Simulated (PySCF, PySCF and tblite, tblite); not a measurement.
# C₄H₇N: conformers and averaged spectra, part 2 of 3

PySCF and tblite. Atoms count from 0. Earlier steps stand in the parts before.

## Step 9: Couplings, conformer 1: B3LYP/pcJ-1

Job settings and geometry (Å):

```
{"job": {"xc": "B3LYP", "basis": "pcJ-1", "kind": "j"}, "charge": 0, "multiplicity": 1}
C      1.943516     2.010412    -0.144013
N      1.558197     0.904787    -0.208834
C      1.055214    -0.416658    -0.271623
C     -0.260995    -0.575251     0.483643
C     -1.383429     0.290829    -0.061075
H      0.922576    -0.681938    -1.334205
H      1.819658    -1.095966     0.138327
H     -0.084051    -0.348303     1.547929
H     -0.536837    -1.641390     0.433074
H     -2.309369     0.144511     0.513828
H     -1.122133     1.358670    -0.009219
H     -1.601149     0.049611    -1.113858
```

Output:

```text
coarse grid: 9752 points
cycle   1  E = -211.2887625186  dE =  3.370e-01  |g| = 3.634e-01  |ddm| = 2.643e+00
cycle   2  E = -211.2811206987  dE =  7.642e-03  |g| = 3.968e-01  |ddm| = 6.172e-01
cycle   3  E = -211.3200054007  dE = -3.888e-02  |g| = 7.842e-02  |ddm| = 3.235e-01
cycle   4  E = -211.3204489182  dE = -4.435e-04  |g| = 6.242e-02  |ddm| = 6.858e-02
cycle   5  E = -211.3212214075  dE = -7.725e-04  |g| = 1.093e-02  |ddm| = 3.886e-02
cycle   6  E = -211.3212489770  dE = -2.757e-05  |g| = 1.716e-03  |ddm| = 9.812e-03
cycle   7  E = -211.3212496751  dE = -6.981e-07  |g| = 4.761e-04  |ddm| = 1.983e-03
final grid: 93432 points
cycle   8  E = -211.3629361546  dE = -8.217e-05  |g| = 4.790e-03  |ddm| = 1.613e-02
cycle   9  E = -211.3629333374  dE =  2.817e-06  |g| = 5.726e-03  |ddm| = 7.266e-03
cycle  10  E = -211.3629410404  dE = -7.703e-06  |g| = 1.354e-03  |ddm| = 4.237e-03
cycle  11  E = -211.3629412745  dE = -2.341e-07  |g| = 8.998e-04  |ddm| = 1.317e-03
cycle  12  E = -211.3629414398  dE = -1.653e-07  |g| = 1.124e-04  |ddm| = 4.970e-04
cycle  13  E = -211.3629414428  dE = -2.996e-09  |g| = 1.188e-05  |ddm| = 1.054e-04
cycle  14  E = -211.3629414428  dE = -2.558e-11  |g| = 5.497e-06  |ddm| = 1.279e-05
converged SCF energy = -211.3629414428

Indirect spin-spin couplings (Hz)
  i      j    bonds     total        FC       PSO       DSO        SD
  0 C    1 N    1     -9.083    -4.288     0.249    -0.014    -5.031
  0 C    2 C    2     -9.424    -8.486    -0.717    -0.220         -
  0 C    3 C    3      0.878     0.990    -0.023    -0.089         -
  0 C    4 C    4      0.306     0.317     0.030    -0.041         -
  0 C    5 H    3      2.813     2.591     0.820    -0.598         -
  0 C    6 H    3      2.874     2.634     0.849    -0.609         -
  0 C    7 H    4     -0.234    -0.131     0.120    -0.222         -
  0 C    8 H    4      0.690     0.582     0.587    -0.480         -
  1 N    2 C    1    -13.402   -13.506     0.650    -0.101    -0.445
  1 N    3 C    2      0.546     0.427     0.072    -0.011     0.058
  1 N    4 C    3     -0.500    -0.522     0.022    -0.009     0.010
  1 N    5 H    2      1.985     2.078    -0.078     0.029    -0.044
  1 N    6 H    2      2.129     2.214    -0.075     0.036    -0.045
  1 N    7 H    3     -1.513    -1.486    -0.029    -0.033     0.036
  1 N    8 H    3     -6.887    -6.867    -0.151     0.167    -0.036
  1 N    9 H    4      0.150     0.139    -0.111     0.107     0.015
  2 C    3 C    1     36.998    37.258    -0.475     0.214         -
  2 C    4 C    2     -1.555    -1.380    -0.179     0.003         -
  2 C    5 H    1    145.597   144.355     0.354     0.888         -
  2 C    6 H    1    147.325   146.088     0.374     0.863         -
  2 C    7 H    2     -5.276    -5.219     0.037    -0.094         -
  2 C    8 H    2      0.132     0.146     0.048    -0.063         -
  2 C    9 H    3     13.268    13.306     0.380    -0.419         -
  2 C   10 H    3      3.193     3.218    -0.008    -0.018         -
  2 C   11 H    3      2.940     2.976    -0.057     0.020         -
  3 C    4 C    1     37.734    37.970    -0.407     0.172         -
  3 C    5 H    2     -3.560    -3.565     0.149    -0.144         -
  3 C    6 H    2     -2.925    -2.889     0.124    -0.160         -
  3 C    7 H    1    135.143   133.491     0.832     0.820         -
  3 C    8 H    1    132.027   130.288     0.941     0.797         -
  3 C    9 H    2     -2.441    -2.445     0.211    -0.207         -
  3 C   10 H    2     -4.448    -4.478     0.204    -0.173         -
  3 C   11 H    2     -3.712    -3.706     0.190    -0.196         -
  4 C    5 H    3      3.350     3.324     0.041    -0.015         -
  4 C    6 H    3      9.005     9.050     0.416    -0.462         -
  4 C    7 H    2     -2.763    -2.763     0.219    -0.219         -
  4 C    8 H    2     -3.723    -3.697     0.211    -0.237         -
  4 C    9 H    1    134.049   132.249     1.228     0.572         -
  4 C   10 H    1    135.113   133.405     1.083     0.625         -
  4 C   11 H    1    131.064   129.218     1.238     0.608         -
  5 H    6 H    2    -17.140   -17.188     2.166    -2.119         -
  5 H    7 H    3     14.829    14.930     2.725    -2.825         -
  5 H    8 H    3      3.124     3.190     0.324    -0.390         -
  5 H    9 H    4     -0.404    -0.329     1.453    -1.528         -
  5 H   10 H    4     -0.391    -0.276     0.521    -0.636         -
  5 H   11 H    4     -0.229    -0.261    -1.125     1.158         -
  6 H    7 H    3      4.042     4.122     0.269    -0.348         -
  6 H    8 H    3      3.476     3.549     0.139    -0.211         -
  6 H    9 H    4      1.538     1.585     1.663    -1.711         -
  6 H   10 H    4     -0.698    -0.586     1.614    -1.726         -
  6 H   11 H    4     -0.412    -0.322     1.457    -1.547         -
  7 H    8 H    2    -15.357   -15.468     2.217    -2.106         -
  7 H    9 H    3      3.745     3.858     0.398    -0.512         -
  7 H   10 H    3      4.125     4.231     0.425    -0.530         -
  7 H   11 H    3     16.509    16.610     2.740    -2.841         -
  8 H    9 H    3      3.835     3.958     0.488    -0.612         -
  8 H   10 H    3     16.964    17.068     2.734    -2.838         -
  8 H   11 H    3      4.289     4.405     0.482    -0.599         -
  9 H   10 H    2    -14.779   -14.851     2.607    -2.534         -
  9 H   11 H    2    -14.445   -14.515     2.659    -2.589         -
 10 H   11 H    2    -13.801   -13.888     2.504    -2.417         -
```

Run time: 30 s. Hardware: 1 thread of Arm Neoverse V1, shared host; peak memory 0.86 GiB.

Key values: HOMO -8.27 eV, LUMO 0.40 eV; dipole 3.79 D.

## Step 10: Couplings, conformer 2: B3LYP/pcJ-1

Job settings and geometry (Å):

```
{"job": {"xc": "B3LYP", "basis": "pcJ-1", "kind": "j"}, "charge": 0, "multiplicity": 1}
C      3.232400     0.010110    -0.595322
N      2.134912     0.307595    -0.309597
C      0.799947     0.629281     0.025185
C     -0.140409    -0.560839    -0.131958
C     -1.571775    -0.205588     0.230637
H      0.780777     0.998951     1.064127
H      0.471848     1.464680    -0.615596
H      0.226700    -1.384660     0.501385
H     -0.082142    -0.919404    -1.172323
H     -2.235917    -1.073767     0.111146
H     -1.652407     0.131844     1.276409
H     -1.962734     0.601113    -0.410118
```

Output:

```text
coarse grid: 9752 points
cycle   1  E = -211.2885724202  dE =  3.383e-01  |g| = 3.599e-01  |ddm| = 2.656e+00
cycle   2  E = -211.2812158035  dE =  7.357e-03  |g| = 3.936e-01  |ddm| = 6.084e-01
cycle   3  E = -211.3185597765  dE = -3.734e-02  |g| = 9.053e-02  |ddm| = 3.166e-01
cycle   4  E = -211.3193733430  dE = -8.136e-04  |g| = 6.366e-02  |ddm| = 7.630e-02
cycle   5  E = -211.3201809831  dE = -8.076e-04  |g| = 1.122e-02  |ddm| = 4.040e-02
cycle   6  E = -211.3202119011  dE = -3.092e-05  |g| = 1.560e-03  |ddm| = 1.069e-02
cycle   7  E = -211.3202124509  dE = -5.499e-07  |g| = 5.144e-04  |ddm| = 1.698e-03
final grid: 93432 points
cycle   8  E = -211.3626080521  dE = -7.882e-05  |g| = 4.657e-03  |ddm| = 1.512e-02
cycle   9  E = -211.3626056532  dE =  2.399e-06  |g| = 5.440e-03  |ddm| = 7.149e-03
cycle  10  E = -211.3626128162  dE = -7.163e-06  |g| = 1.107e-03  |ddm| = 4.033e-03
cycle  11  E = -211.3626129223  dE = -1.061e-07  |g| = 9.133e-04  |ddm| = 1.231e-03
cycle  12  E = -211.3626130924  dE = -1.701e-07  |g| = 1.257e-04  |ddm| = 5.129e-04
cycle  13  E = -211.3626130961  dE = -3.718e-09  |g| = 8.610e-06  |ddm| = 1.137e-04
cycle  14  E = -211.3626130961  dE = -8.583e-12  |g| = 5.610e-06  |ddm| = 8.746e-06
converged SCF energy = -211.3626130961

Indirect spin-spin couplings (Hz)
  i      j    bonds     total        FC       PSO       DSO        SD
  0 C    1 N    1     -9.053    -4.237     0.225    -0.012    -5.029
  0 C    2 C    2     -9.159    -8.225    -0.712    -0.223         -
  0 C    3 C    3      0.986     1.091    -0.019    -0.086         -
  0 C    5 H    3      2.789     2.556     0.837    -0.605         -
  0 C    6 H    3      2.780     2.550     0.834    -0.604         -
  0 C    7 H    4     -0.223    -0.127     0.109    -0.205         -
  0 C    8 H    4     -0.223    -0.127     0.108    -0.205         -
  0 C    9 H    5      0.182     0.149     0.306    -0.273         -
  1 N    2 C    1    -14.020   -14.095     0.627    -0.099    -0.452
  1 N    3 C    2      0.311     0.164     0.097    -0.011     0.061
  1 N    4 C    3     -3.151    -3.159     0.008     0.023    -0.024
  1 N    5 H    2      2.118     2.211    -0.084     0.036    -0.044
  1 N    6 H    2      2.121     2.213    -0.084     0.036    -0.044
  1 N    7 H    3     -1.204    -1.196    -0.009    -0.042     0.043
  1 N    8 H    3     -1.198    -1.190    -0.009    -0.042     0.042
  1 N    9 H    4     -1.042    -1.037    -0.110     0.107    -0.002
  1 N   10 H    4      0.175     0.190    -0.075     0.078    -0.018
  1 N   11 H    4      0.174     0.190    -0.075     0.078    -0.018
  2 C    3 C    1     37.228    37.522    -0.509     0.215         -
  2 C    4 C    2      2.319     2.460    -0.152     0.011         -
  2 C    5 H    1    145.699   144.459     0.347     0.893         -
  2 C    6 H    1    145.719   144.480     0.347     0.893         -
  2 C    7 H    2     -5.155    -5.104     0.044    -0.095         -
  2 C    8 H    2     -5.156    -5.104     0.043    -0.095         -
  2 C    9 H    3     17.029    17.032     0.402    -0.405         -
  2 C   10 H    3      3.472     3.470    -0.044     0.046         -
  2 C   11 H    3      3.488     3.485    -0.044     0.047         -
  3 C    4 C    1     36.682    36.856    -0.340     0.166         -
  3 C    5 H    2     -3.611    -3.617     0.150    -0.144         -
  3 C    6 H    2     -3.609    -3.615     0.150    -0.144         -
  3 C    7 H    1    136.015   134.377     0.815     0.823         -
  3 C    8 H    1    136.008   134.370     0.815     0.823         -
  3 C    9 H    2     -2.565    -2.584     0.233    -0.213         -
  3 C   10 H    2     -3.909    -3.936     0.237    -0.210         -
  3 C   11 H    2     -3.916    -3.943     0.237    -0.210         -
  4 C    5 H    3      1.947     1.946     0.004    -0.003         -
  4 C    6 H    3      1.938     1.936     0.005    -0.003         -
  4 C    7 H    2     -3.605    -3.600     0.233    -0.238         -
  4 C    8 H    2     -3.607    -3.602     0.233    -0.237         -
  4 C    9 H    1    135.368   133.615     1.203     0.550         -
  4 C   10 H    1    131.450   129.625     1.245     0.580         -
  4 C   11 H    1    131.381   129.555     1.246     0.580         -
  5 H    6 H    2    -16.929   -16.991     2.075    -2.014         -
  5 H    7 H    3      4.972     5.050     0.364    -0.442         -
  5 H    8 H    3     14.687    14.788     2.736    -2.836         -
  5 H    9 H    4     -0.478    -0.406     1.449    -1.520         -
  5 H   10 H    4     -0.240    -0.281    -1.177     1.218         -
  5 H   11 H    4     -0.334    -0.246     0.465    -0.554         -
  6 H    7 H    3     14.679    14.780     2.736    -2.836         -
  6 H    8 H    3      4.989     5.067     0.361    -0.439         -
  6 H    9 H    4     -0.477    -0.406     1.448    -1.519         -
  6 H   10 H    4     -0.334    -0.245     0.468    -0.557         -
  6 H   11 H    4     -0.239    -0.280    -1.178     1.219         -
  7 H    8 H    2    -14.716   -14.841     2.136    -2.010         -
  7 H    9 H    3      3.962     4.081     0.448    -0.568         -
  7 H   10 H    3      4.244     4.359     0.499    -0.614         -
  7 H   11 H    3     17.066    17.168     2.757    -2.859         -
  8 H    9 H    3      3.973     4.093     0.446    -0.566         -
  8 H   10 H    3     17.058    17.160     2.758    -2.859         -
  8 H   11 H    3      4.237     4.352     0.499    -0.613         -
  9 H   10 H    2    -14.820   -14.884     2.688    -2.624         -
  9 H   11 H    2    -14.836   -14.899     2.686    -2.623         -
 10 H   11 H    2    -13.403   -13.483     2.624    -2.544         -
```

Wall time 29 s (1 thread of Arm Neoverse V1, shared host); peak memory 0.86 GiB.

Key values: HOMO -8.24 eV, LUMO 0.49 eV; dipole 3.93 D.

## Step 11: Excited states, conformer 1: CAM-B3LYP/def2-SVPD in chloroform

Job settings and geometry (Å):

```
{"job": {"xc": "CAM-B3LYP", "basis": "def2-SVPD", "nstates": 8, "ntriplets": 0, "solvent": "chloroform", "kind": "uv"}, "charge": 0, "multiplicity": 1}
C      1.943516     2.010412    -0.144013
N      1.558197     0.904787    -0.208834
C      1.055214    -0.416658    -0.271623
C     -0.260995    -0.575251     0.483643
C     -1.383429     0.290829    -0.061075
H      0.922576    -0.681938    -1.334205
H      1.819658    -1.095966     0.138327
H     -0.084051    -0.348303     1.547929
H     -0.536837    -1.641390     0.433074
H     -2.309369     0.144511     0.513828
H     -1.122133     1.358670    -0.009219
H     -1.601149     0.049611    -1.113858
```

Output:

```text
coarse grid: 9752 points
cycle   1  E = -211.0314164285  dE =  4.321e-01  |g| = 2.425e-01  |ddm| = 4.448e+00
cycle   2  E = -211.0406828079  dE = -9.266e-03  |g| = 1.752e-01  |ddm| = 6.966e-01
cycle   3  E = -211.0477054929  dE = -7.023e-03  |g| = 5.022e-02  |ddm| = 2.497e-01
cycle   4  E = -211.0480796809  dE = -3.742e-04  |g| = 3.253e-02  |ddm| = 6.956e-02
cycle   5  E = -211.0482987552  dE = -2.191e-04  |g| = 3.239e-03  |ddm| = 2.902e-02
cycle   6  E = -211.0483017189  dE = -2.964e-06  |g| = 6.016e-04  |ddm| = 7.620e-03
final grid: 93432 points
cycle   7  E = -211.0891156000  dE = -2.529e-05  |g| = 2.605e-03  |ddm| = 4.916e-02
cycle   8  E = -211.0891158330  dE = -2.331e-07  |g| = 2.488e-03  |ddm| = 7.570e-03
cycle   9  E = -211.0891173197  dE = -1.487e-06  |g| = 5.255e-04  |ddm| = 2.786e-03
cycle  10  E = -211.0891173691  dE = -4.949e-08  |g| = 1.998e-04  |ddm| = 5.831e-04
cycle  11  E = -211.0891173779  dE = -8.772e-09  |g| = 2.452e-05  |ddm| = 2.357e-04
cycle  12  E = -211.0891173781  dE = -1.590e-10  |g| = 4.732e-06  |ddm| = 4.639e-05
converged SCF energy = -211.0891173781

Static polarisability (au): isotropic 65.334, principal 56.651 61.644 77.706

Singlet excitations
state   eV       nm        f      main configurations
  1   7.7380    160.2   0.00036   H-1->L+1 0.27, H-2->L+2 0.21, H-2->L 0.11
  2   8.0182    154.6   0.01108   H-1->L+1 0.30, H-2->L+2 0.23, H-2->L 0.17
  3   8.0325    154.4   0.00390   H-2->L+1 0.38, H-1->L+2 0.19, H-1->L 0.12
  4   8.1443    152.2   0.08887   H->L+1 0.50, H->L 0.24, H->L+2 0.09
  5   8.2166    150.9   0.08338   H->L+2 0.51, H->L+1 0.29, H->L 0.12
  6   9.0672    136.7   0.09392   H-1->L 0.61
  7   9.1439    135.6   0.08228   H-2->L 0.58, H-2->L+2 0.16, H-2->L+3 0.09
  8   9.3407    132.7   0.05463   H->L 0.28, H->L+2 0.13, H-1->L+2 0.10
```

It took 23 s on 1 thread of Arm Neoverse V1, shared host; peak memory 0.78 GiB.

Key values: HOMO -10.46 eV, LUMO 1.37 eV; dipole 4.73 D; S1 7.74 eV.

## Step 12: Excited states, conformer 2: CAM-B3LYP/def2-SVPD in chloroform

Job settings and geometry (Å):

```
{"job": {"xc": "CAM-B3LYP", "basis": "def2-SVPD", "nstates": 8, "ntriplets": 0, "solvent": "chloroform", "kind": "uv"}, "charge": 0, "multiplicity": 1}
C      3.232400     0.010110    -0.595322
N      2.134912     0.307595    -0.309597
C      0.799947     0.629281     0.025185
C     -0.140409    -0.560839    -0.131958
C     -1.571775    -0.205588     0.230637
H      0.780777     0.998951     1.064127
H      0.471848     1.464680    -0.615596
H      0.226700    -1.384660     0.501385
H     -0.082142    -0.919404    -1.172323
H     -2.235917    -1.073767     0.111146
H     -1.652407     0.131844     1.276409
H     -1.962734     0.601113    -0.410118
```

Output:

```text
coarse grid: 9752 points
cycle   1  E = -211.0313483441  dE =  4.339e-01  |g| = 2.398e-01  |ddm| = 4.354e+00
cycle   2  E = -211.0403186381  dE = -8.970e-03  |g| = 1.750e-01  |ddm| = 6.858e-01
cycle   3  E = -211.0471770912  dE = -6.858e-03  |g| = 5.428e-02  |ddm| = 2.449e-01
cycle   4  E = -211.0476312680  dE = -4.542e-04  |g| = 3.289e-02  |ddm| = 7.248e-02
cycle   5  E = -211.0478559235  dE = -2.247e-04  |g| = 2.929e-03  |ddm| = 2.944e-02
cycle   6  E = -211.0478584637  dE = -2.540e-06  |g| = 6.880e-04  |ddm| = 7.440e-03
final grid: 93432 points
cycle   7  E = -211.0889799800  dE = -2.311e-05  |g| = 2.764e-03  |ddm| = 4.732e-02
cycle   8  E = -211.0889801183  dE = -1.382e-07  |g| = 2.737e-03  |ddm| = 7.302e-03
cycle   9  E = -211.0889819246  dE = -1.806e-06  |g| = 5.469e-04  |ddm| = 3.001e-03
cycle  10  E = -211.0889819804  dE = -5.580e-08  |g| = 1.745e-04  |ddm| = 5.676e-04
cycle  11  E = -211.0889819872  dE = -6.762e-09  |g| = 2.339e-05  |ddm| = 2.313e-04
cycle  12  E = -211.0889819873  dE = -1.510e-10  |g| = 4.271e-06  |ddm| = 4.690e-05
converged SCF energy = -211.0889819873

Static polarisability (au): isotropic 65.684, principal 55.569 58.589 82.893

Singlet excitations
state   eV       nm        f      main configurations
  1   7.7753    159.5   0.00027   H-1->L+2 0.28, H-2->L+1 0.28, H-3->L+2 0.11
  2   8.0573    153.9   0.00890   H-1->L+1 0.33, H-2->L+2 0.27, H-3->L+1 0.12
  3   8.0648    153.7   0.00470   H-2->L+1 0.52, H-1->L+2 0.15
  4   8.2031    151.1   0.08202   H->L+2 0.64, H->L 0.21
  5   8.2411    150.4   0.08833   H->L+1 0.95
  6   8.9993    137.8   0.00155   H-1->L 0.68, H-1->L+3 0.11, H-1->L+2 0.09
  7   9.1218    135.9   0.09840   H-2->L 0.74, H-2->L+3 0.09
  8   9.2889    133.5   0.19030   H->L 0.39, H->L+3 0.31, H-2->L+2 0.08
```

Run time: 21 s. Hardware: 1 thread of Arm Neoverse V1, shared host; peak memory 0.78 GiB.

In short: HOMO -10.46 eV, LUMO 1.40 eV; dipole 4.81 D; S1 7.78 eV.

(Part 2 of 3 ends here.)
